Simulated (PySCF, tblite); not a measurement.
# C3H4F2O2: bond homolysis, EPR parameters, part 3 of 3

tblite 0.8.0 and PySCF 2.14.0. Atoms count from 0.

## (24) Relaxing the molecule with GFN2-xTB

This step treats C₂H₃F₂O radical, labelled `[O]CC(F)F` (the label fixes atoms and charge, not where charge and spin sit).

Job settings and geometry (Å):

```
{"job": {"kind": "relax", "xc": "GFN2-xTB", "basis": "xTB"}, "charge": 0, "multiplicity": 2}
O      0.872700     0.349100    -0.858700
C     -0.411300     0.688300    -0.301900
C     -1.131300    -0.580400     0.189200
F     -2.281300    -0.190200     0.809000
F     -1.537800    -1.324300    -0.860300
H     -0.279800     1.333000     0.580900
H     -0.976100     1.186500    -1.070500
H     -0.542500    -1.197700     0.864900
```

What it wrote:

```text
step      E/eV     max force
  0    -523.13497    4.093
  1    -523.43034    1.045
  2    -523.44734    0.584
  3    -523.45381    0.303
  4    -523.46157    0.245
  5    -523.46884    0.401
  6    -523.47152    0.257
  7    -523.47374    0.121
  8    -523.47483    0.153
  9    -523.47611    0.111
 10    -523.47650    0.072
 11    -523.47688    0.077
 12    -523.47743    0.123
 13    -523.47824    0.155
 14    -523.47908    0.138
 15    -523.47977    0.075
 16    -523.48038    0.124
 17    -523.48116    0.156
 18    -523.48210    0.149
 19    -523.48294    0.113
 20    -523.48371    0.095
 21    -523.48464    0.171
 22    -523.48605    0.229
 23    -523.48816    0.245
 24    -523.49073    0.227
 25    -523.49321    0.144
 26    -523.49516    0.156
 27    -523.49725    0.225
 28    -523.49838    0.279
 29    -523.50106    0.216
 30    -523.50216    0.091
 31    -523.50318    0.124
 32    -523.50359    0.127
 33    -523.50453    0.120
 34    -523.50493    0.053
 35    -523.50513    0.069
 36    -523.50537    0.052
 37    -523.50575    0.060
 38    -523.50614    0.050
 39    -523.50629    0.040
 40    -523.50641    0.081
 41    -523.50658    0.064
 42    -523.50673    0.052
 43    -523.50683    0.022
 44    -523.50684    0.032
 45    -523.50689    0.009
```

Step by step: (not every step is listed)

| step | energy from step 0 (eV) | largest force (eV/Å) |
| --- | --- | --- |
| 0 | 0.0000 | 4.0931 |
| 1 | -0.2954 | 1.0452 |
| 2 | -0.3124 | 0.5837 |
| 3 | -0.3188 | 0.3033 |
| 4 | -0.3266 | 0.2447 |
| 5 | -0.3339 | 0.4012 |
| 6 | -0.3366 | 0.2571 |
| 7 | -0.3388 | 0.1206 |
| 8 | -0.3399 | 0.1530 |
| 11 | -0.3419 | 0.0774 |
| 14 | -0.3441 | 0.1377 |
| 17 | -0.3462 | 0.1562 |
| 20 | -0.3487 | 0.0947 |
| 23 | -0.3532 | 0.2453 |
| 26 | -0.3602 | 0.1559 |
| 29 | -0.3661 | 0.2155 |
| 32 | -0.3686 | 0.1273 |
| 35 | -0.3702 | 0.0687 |
| 38 | -0.3712 | 0.0497 |
| 40 | -0.3714 | 0.0813 |
| 41 | -0.3716 | 0.0637 |
| 42 | -0.3718 | 0.0519 |
| 43 | -0.3719 | 0.0225 |
| 44 | -0.3719 | 0.0322 |
| 45 | -0.3719 | 0.0095 |

Close pairs (by a distance rule), those that changed most:

| bond | before (Å) | after (Å) | change (Å) |
| --- | --- | --- | --- |
| O0–C1 | 1.440 | 1.299 | -0.141 |
| C1–H6 | 1.076 | 1.122 | +0.046 |
| C1–H5 | 1.101 | 1.122 | +0.021 |
| C1–C2 | 1.539 | 1.551 | +0.011 |
| C2–H7 | 1.088 | 1.099 | +0.011 |
| C2–F3 | 1.363 | 1.355 | -0.009 |
| C2–F4 | 1.349 | 1.354 | +0.005 |

The end geometry stands in the next job.

## (25) Infrared spectrum with GFN2-xTB

Job settings and geometry (Å):

```
{"job": {"kind": "ir", "xc": "GFN2-xTB", "basis": "xTB"}, "charge": 0, "multiplicity": 2}
O      0.956234     0.520391    -0.323923
C     -0.338238     0.631433    -0.322847
C     -1.136008    -0.601506     0.174694
F     -1.954825    -0.248311     1.194433
F     -1.940386    -1.066244    -0.810980
H     -0.668517     1.527779     0.265207
H     -0.723243     0.918610    -1.336467
H     -0.482331    -1.417939     0.512569
```

What it wrote:

```text
mode    cm-1     km/mol
  1      29.6     33.50
  2     316.4      2.84
  3     355.1     46.27
  4     412.0     29.39
  5     564.6      4.00
  6     647.4     34.84
  7     966.8     10.30
  8     989.6    141.78
  9    1079.2     69.96
 10    1084.9     86.40
 11    1191.2     65.55
 12    1214.9      3.28
 13    1245.9     15.07
 14    1258.2     57.66
 15    1347.0     34.09
 16    2561.5      4.26
 17    2655.7      2.58
 18    2923.7     10.81
ZPE 124.673  H(298)-E 141.025  G(298)-E 47.471 kJ/mol  S 313.78 J/(mol K)
```

Which atoms move in the most intense modes:

| cm⁻¹ | km/mol | atoms |
| --- | --- | --- |
| 355 | 46.3 | O0 35 %, C1 21 %, C2 18 % |
| 647 | 34.8 | C1 42 %, H5 25 %, H6 24 % |
| 990 | 141.8 | C2 32 %, H6 21 %, H5 21 %, F3 12 % |
| 1079 | 70.0 | C2 47 %, F3 19 %, H7 16 %, F4 12 % |
| 1085 | 86.4 | H5 28 %, C2 27 %, H6 24 % |
| 1191 | 65.5 | H7 26 %, C1 22 %, H6 19 %, H5 18 % |
| 1258 | 57.7 | H6 27 %, H5 27 %, H7 21 %, C2 14 % |
| 1347 | 34.1 | C1 37 %, O0 23 %, H6 17 %, H5 16 % |

## (26) Single point (CHO radical): M06-2X/def2-TZVP

Geometry: GFN2-xTB.

Job settings and geometry (Å):

```
{"job": {"kind": "sp", "xc": "M06-2X", "basis": "def2-TZVP", "grid": 3}, "charge": 0, "multiplicity": 2}
O      1.745531    -0.057736     1.156736
C      1.849557     0.010023    -0.016741
H      2.744152    -0.197412    -0.618844
```

What it wrote:

```text
coarse grid: 12832 points
cycle   1  E = -113.7671067260  dE =  2.309e-01  |g| = 4.362e-01  |ddm| = 1.140e+00
cycle   2  E = -113.5990955934  dE =  1.680e-01  |g| = 8.293e-01  |ddm| = 5.623e-01
cycle   3  E = -113.8488840079  dE = -2.498e-01  |g| = 2.458e-02  |ddm| = 3.719e-01
cycle   4  E = -113.8492328984  dE = -3.489e-04  |g| = 1.003e-02  |ddm| = 3.421e-02
cycle   5  E = -113.8492892473  dE = -5.635e-05  |g| = 3.060e-03  |ddm| = 1.723e-02
cycle   6  E = -113.8492959610  dE = -6.714e-06  |g| = 8.034e-04  |ddm| = 4.926e-03
final grid: 38008 points
cycle   7  E = -113.8495148414  dE = -2.657e-06  |g| = 1.277e-03  |ddm| = 3.466e-03
cycle   8  E = -113.8495143158  dE =  5.256e-07  |g| = 1.937e-03  |ddm| = 1.326e-03
cycle   9  E = -113.8495156016  dE = -1.286e-06  |g| = 2.055e-04  |ddm| = 8.496e-04
cycle  10  E = -113.8495156661  dE = -6.448e-08  |g| = 1.133e-04  |ddm| = 3.634e-04
cycle  11  E = -113.8495156987  dE = -3.258e-08  |g| = 5.128e-05  |ddm| = 2.460e-04
cycle  12  E = -113.8495157090  dE = -1.029e-08  |g| = 1.731e-05  |ddm| = 1.729e-04
cycle  13  E = -113.8495157100  dE = -1.023e-09  |g| = 4.095e-06  |ddm| = 6.480e-05
converged SCF energy = -113.8495157100
```

Run time: 2.4 s. Hardware: 1 thread of Arm Neoverse V2, shared host.

## (27) Single point (C₂H₃F₂O radical): M06-2X/def2-TZVP

Geometry: GFN2-xTB.

Job settings and geometry (Å):

```
{"job": {"kind": "sp", "xc": "M06-2X", "basis": "def2-TZVP", "grid": 3}, "charge": 0, "multiplicity": 2}
O      0.956234     0.520391    -0.323923
C     -0.338238     0.631433    -0.322847
C     -1.136008    -0.601506     0.174694
F     -1.954825    -0.248311     1.194433
F     -1.940386    -1.066244    -0.810980
H     -0.668517     1.527779     0.265207
H     -0.723243     0.918610    -1.336467
H     -0.482331    -1.417939     0.512569
```

What it wrote:

```text
coarse grid: 33560 points
cycle   1  E = -352.5675480892  dE =  8.912e-01  |g| = 7.484e-01  |ddm| = 1.506e+00
cycle   2  E = -352.3114946471  dE =  2.561e-01  |g| = 1.198e+00  |ddm| = 1.146e+00
cycle   3  E = -352.8322533686  dE = -5.208e-01  |g| = 1.014e-01  |ddm| = 7.622e-01
cycle   4  E = -352.8404851678  dE = -8.232e-03  |g| = 6.471e-02  |ddm| = 1.164e-01
cycle   5  E = -352.8431090304  dE = -2.624e-03  |g| = 2.432e-02  |ddm| = 5.740e-02
cycle   6  E = -352.8441949671  dE = -1.086e-03  |g| = 1.148e-02  |ddm| = 4.443e-02
cycle   7  E = -352.8444132980  dE = -2.183e-04  |g| = 3.893e-03  |ddm| = 2.512e-02
cycle   8  E = -352.8444306522  dE = -1.735e-05  |g| = 1.342e-03  |ddm| = 5.898e-03
cycle   9  E = -352.8444332821  dE = -2.630e-06  |g| = 6.319e-04  |ddm| = 2.263e-03
final grid: 100272 points
cycle  10  E = -352.8449938954  dE = -9.963e-06  |g| = 1.302e-03  |ddm| = 6.905e-03
cycle  11  E = -352.8449953614  dE = -1.466e-06  |g| = 1.142e-03  |ddm| = 1.769e-03
cycle  12  E = -352.8449963413  dE = -9.799e-07  |g| = 5.187e-04  |ddm| = 8.858e-04
cycle  13  E = -352.8449977505  dE = -1.409e-06  |g| = 5.077e-04  |ddm| = 1.346e-03
cycle  14  E = -352.8449980091  dE = -2.586e-07  |g| = 5.103e-04  |ddm| = 2.394e-04
cycle  15  E = -352.8449938445  dE =  4.165e-06  |g| = 4.389e-04  |ddm| = 4.188e-03
cycle  16  E = -352.8449872870  dE =  6.557e-06  |g| = 3.060e-04  |ddm| = 9.497e-03
cycle  17  E = -352.8449849820  dE =  2.305e-06  |g| = 1.432e-04  |ddm| = 7.462e-03
cycle  18  E = -352.8449847660  dE =  2.160e-07  |g| = 5.357e-05  |ddm| = 2.598e-03
cycle  19  E = -352.8449847578  dE =  8.166e-09  |g| = 2.479e-05  |ddm| = 7.370e-04
converged SCF energy = -352.8449847578
```

Wall time 34 s (1 thread of Arm Neoverse V2, shared host).

## (28) Bond homolysis: M06-2X/def2-TZVP

This step combines the energies above: geometries from GFN2-xTB, zero-point and thermal terms from GFN2-xTB.

Job settings and geometry (Å):

```
{"job": {"kind": "bd", "cap": 6, "level": {"xc": "M06-2X", "basis": "def2-TZVP", "grid": 3}}, "charge": 0, "multiplicity": 1}
O      1.747947    -0.057653     1.169977
C      1.830275     0.012076    -0.018546
O      0.856497     0.355232    -0.853408
C     -0.400538     0.679636    -0.278899
C     -1.148776    -0.572823     0.186045
F     -2.278805    -0.204816     0.829648
F     -1.534565    -1.320462    -0.871604
H      2.738057    -0.194472    -0.605173
H     -0.268825     1.334706     0.589635
H     -0.976476     1.180671    -1.059515
H     -0.553941    -1.206756     0.859913
```

Output (the driver's rows laid out field by field):

```text
homolysis bond by bond, M06-2X/def2-TZVP // GFN2-xTB

row 1
  atoms                   4 5
  elements                C F
  length                  1.3515
  fragments               formula C3H4FO2, charge 0, multiplicity 2, smiles O=COC[CH]F, kept yes, pieces 1, point_group C1, largest_spin C 0.908; formula F, charge 0, multiplicity 2, smiles [F], kept yes, pieces 1
  electronic              511.23
  zero_kelvin             495.25
  enthalpy                500.58
  free_energy             454.0

row 2
  atoms                   3 8
  elements                C H
  length                  1.0958
  fragments               formula C3H3F2O2, charge 0, multiplicity 2, smiles O=CO[CH]C(F)F, kept yes, pieces 1, point_group C1, largest_spin C 0.863; formula H, charge 0, multiplicity 2, smiles [H], kept yes, pieces 1
  electronic              461.28
  zero_kelvin             424.43
  enthalpy                431.25
  free_energy             393.48

row 3
  atoms                   1 7
  elements                C H
  length                  1.1004
  fragments               formula C3H3F2O2, charge 0, multiplicity 2, smiles O=[C]OCC(F)F, kept yes, pieces 1, point_group C1, largest_spin C 0.68; formula H, charge 0, multiplicity 2, smiles [H], kept yes, pieces 1
  electronic              452.49
  zero_kelvin             420.12
  enthalpy                426.51
  free_energy             389.91

row 4
  atoms                   4 10
  elements                C H
  length                  1.0999
  fragments               formula C3H3F2O2, charge 0, multiplicity 2, smiles O=COC[C](F)F, kept yes, pieces 1, point_group C1, largest_spin C 0.826; formula H, charge 0, multiplicity 2, smiles [H], kept yes, pieces 1
  electronic              480.72
  zero_kelvin             446.38
  enthalpy                453.07
  free_energy             416.34

row 5
  atoms                   2 3
  elements                O C
  length                  1.4197
  fragments               formula CHO2, charge 0, multiplicity 2, smiles [O]C=O, kept yes, pieces 1, point_group C2v, largest_spin H 0.358; formula C2H3F2, charge 0, multiplicity 2, smiles [CH2]C(F)F, kept yes, pieces 1, point_group C1, largest_spin C 1.038
  electronic              429.01
  zero_kelvin             397.04
  enthalpy                402.09
  free_energy             344.48

row 6
  atoms                   1 2
  elements                C O
  length                  1.3278
  fragments               formula CHO, charge 0, multiplicity 2, smiles [CH]=O, kept yes, pieces 1, point_group Cs, largest_spin C 0.623; formula C2H3F2O, charge 0, multiplicity 2, smiles [O]CC(F)F, kept yes, pieces 1, point_group C1, largest_spin O 0.898
  electronic              498.71
  zero_kelvin             469.2
  enthalpy                474.51
  free_energy             418.21
```

Run time: 4.6 min. Hardware: 1 thread of Arm Neoverse V2, shared host.

Some single points behind these values are not shown above.

Dissociation energies (kJ/mol, gas phase, 298 K for the thermal columns):

| bond | fragments | electronic | enthalpy | free energy |
| --- | --- | --- | --- | --- |
| C4–F5 | O=COC[CH]F + [F] | 511.2 | 500.6 | 454.0 |
| C3–H8 | O=CO[CH]C(F)F + [H] | 461.3 | 431.2 | 393.5 |
| C1–H7 | O=[C]OCC(F)F + [H] | 452.5 | 426.5 | 389.9 |
| C4–H10 | O=COC[C](F)F + [H] | 480.7 | 453.1 | 416.3 |
| O2–C3 | [O]C=O + [CH2]C(F)F | 429.0 | 402.1 | 344.5 |
| C1–O2 | [CH]=O + [O]CC(F)F | 498.7 | 474.5 | 418.2 |

## (29) EPR parameters (C2H3F2 radical): UKS B3LYP, pcH-1 on C F H

Job settings and geometry (Å):

```
{"job": {"kind": "epr", "basis": "pcH-1"}, "charge": 0, "multiplicity": 2}
C     -0.631418     0.766512    -0.186697
C     -1.207492    -0.530880     0.179517
F     -2.227241    -0.409976     1.082671
F     -1.720960    -1.185557    -0.890790
H     -0.456964     1.492098     0.580488
H     -0.438846     0.988017    -1.216125
H     -0.472338    -1.220250     0.652004
```

With the program's defaults for keys left out, this is: UKS B3LYP, pcH-1 on C F H, non-relativistic, mean-field spin-orbit, GIAO.

What it wrote:

```text
UKS, coarse grid
  cycle   1  E = -277.57279803  |g| = 4.97e-01
  cycle   2  E = -277.47742579  |g| = 7.78e-01
  cycle   3  E = -277.64985053  |g| = 3.60e-02
  cycle   4  E = -277.65026736  |g| = 2.15e-02
  cycle   5  E = -277.65047964  |g| = 4.09e-03
  cycle   6  E = -277.65048646  |g| = 2.56e-03
  cycle   7  E = -277.65048922  |g| = 8.43e-04
UKS, final grid
  cycle   1  E = -277.65047957  |g| = 1.11e-03
  cycle   2  E = -277.65047911  |g| = 1.74e-03
  cycle   3  E = -277.65047994  |g| = 8.58e-05
  cycle   4  E = -277.65047995  |g| = 4.16e-05
  cycle   5  E = -277.65047995  |g| = 6.30e-06
internal stability: stable
E = -277.65047995 Eh   <S^2> = 0.7534 (exact 0.7500)
g shifts (ppm)      1          2          3
  rmc          -144       -144       -144
  gc             26         32         44
  oz_so        -216         68        444
  total        -334        -43        344
hyperfine (MHz)  atom isotope    a_iso     a_fc   dipolar eigenvalues
    0   13C      88.49      88.49    -82.86    -82.28    165.14
    1   13C     -24.12     -24.12     -2.27     -1.69      3.96
    2   19F     171.20     171.20    -53.47    -51.47    104.95
    3   19F      50.15      50.15    -19.47    -16.45     35.92
    4    1H     -64.90     -64.90    -39.63     -1.10     40.73
    5    1H     -65.89     -65.89    -39.78     -0.94     40.72
    6    1H      95.70      95.70     -6.72     -1.91      8.62
```

It took 25 s on 1 thread of Arm Neoverse V2, shared host.

Principal g values 2.00199, 2.00228, 2.00266; g(iso) = 2.00231, against 2.00232 for a free electron.

Hyperfine couplings; where a row names several nuclei, a(iso) is their mean (it holds for fast rotation or exchange) and the dipolar term the largest among them:

| nuclei | isotope | a(iso) (MHz) | a(iso) (G, at g = 2.0023) | largest dipolar term (MHz) |
| --- | --- | --- | --- | --- |
| F2, F3 | 19F | 110.7 | 39.5 | 104.9 |
| H6 | 1H | 95.7 | 34.1 | 8.6 |
| C0 | 13C | 88.5 | 31.6 | 165.1 |
| H4, H5 | 1H | -65.4 | -23.3 | 40.7 |
| C1 | 13C | -24.1 | -8.6 | 4.0 |

Mulliken spin populations:

| atom | value (e) |
| --- | --- |
| C0 | 1.08 |
| C1 | -0.05 |
| F2 | 0.02 |
| F3 | 0.00 |
| H4 | -0.04 |
| H5 | -0.04 |
| H6 | 0.04 |

In first order the couplings over 0.8 MHz of 19F, 1H give 18 distinct lines over 159.8 G, if the averaged nuclei exchange fast.

## (30) Spectra of the species

Job settings and geometry (Å):

```
{"job": {"kind": "bd", "cap": 6, "level": {"xc": "M06-2X", "basis": "def2-TZVP", "grid": 3}, "spectra": true}, "charge": 0, "multiplicity": 1}
O      1.747947    -0.057653     1.169977
C      1.830275     0.012076    -0.018546
O      0.856497     0.355232    -0.853408
C     -0.400538     0.679636    -0.278899
C     -1.148776    -0.572823     0.186045
F     -2.278805    -0.204816     0.829648
F     -1.534565    -1.320462    -0.871604
H      2.738057    -0.194472    -0.605173
H     -0.268825     1.334706     0.589635
H     -0.976476     1.180671    -1.059515
H     -0.553941    -1.206756     0.859913
```

What it wrote:

```text
epr [CH2]C(F)F +0: UKS B3LYP, pcH-1 on C F H, non-relativistic, mean-field spin-orbit, GIAO
```

Wall time 25 s (1 thread of Arm Neoverse V2, shared host).

This step only lists the spectra that were run on the species above.

## (31) Summary of results

This closing draws on all 3 parts.

```
                                     quantity                  value
    strongest single infrared mode (GFN2-xTB)  1792 cm⁻¹, 445 km/mol
                 zero-point energy (GFN2-xTB)          45.1 kcal/mol
 bond enthalpy (ΔH), C4–F5 (M06-2X/def2-TZVP)           500.6 kJ/mol
 bond enthalpy (ΔH), C3–H8 (M06-2X/def2-TZVP)           431.2 kJ/mol
 bond enthalpy (ΔH), C1–H7 (M06-2X/def2-TZVP)           426.5 kJ/mol
bond enthalpy (ΔH), C4–H10 (M06-2X/def2-TZVP)           453.1 kJ/mol
 bond enthalpy (ΔH), O2–C3 (M06-2X/def2-TZVP)           402.1 kJ/mol
 bond enthalpy (ΔH), C1–O2 (M06-2X/def2-TZVP)           474.5 kJ/mol
```

**Reading.** All 27 modes are real, so the xTB geometry is a minimum. The strongest single mode, at 1792 cm⁻¹, moves mainly C1 and O0. Unscaled tight-binding wavenumbers are off by several per cent, some by more. Its intensities can rank the bands wrongly. At M06-2X/def2-TZVP the bond enthalpy (ΔH) runs from 402.1 kJ/mol (O2–C3) to 500.6 kJ/mol (C4–F5).
